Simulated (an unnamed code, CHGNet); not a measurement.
Zn3P2 (P4₂/nmc, No. 137): properties by level of theory

```json
[
 {"level (code)": "CHGNet-r²SCAN (CHGNet)", "lattice constant a (Å)": "7.970", "lattice parameter c (Å)": "?"},
 {"level (code)": "LDA (unnamed code)", "lattice constant a (Å)": "?", "lattice parameter c (Å)": "11.119"},
 {"level (code)": "PBEsol (unnamed code)", "lattice constant a (Å)": "7.974", "lattice parameter c (Å)": "11.248"},
 {"level (code)": "PBE-D4 (unnamed code)", "lattice constant a (Å)": "8.003", "lattice parameter c (Å)": "11.284"},
 {"level (code)": "r²SCAN+rVV10 (unnamed code)", "lattice constant a (Å)": "7.998", "lattice parameter c (Å)": "11.287"}
]
```

### Question
Complete the blanks.

### Answer

- CHGNet-r²SCAN (CHGNet), lattice parameter c (Å): 11.460
- LDA (unnamed code), lattice constant a (Å): 7.888

Caveats: the relaxation could not lower the start's symmetry, so the cell can be a saddle point above a distorted one (CHGNet-r²SCAN, LDA, PBEsol, PBE-D4, r²SCAN+rVV10). The unnamed code's density-functional and Hartree–Fock values are scalar-relativistic unless marked +SOC, with PAW data made under PBE.

Computed values are for the static lattice.
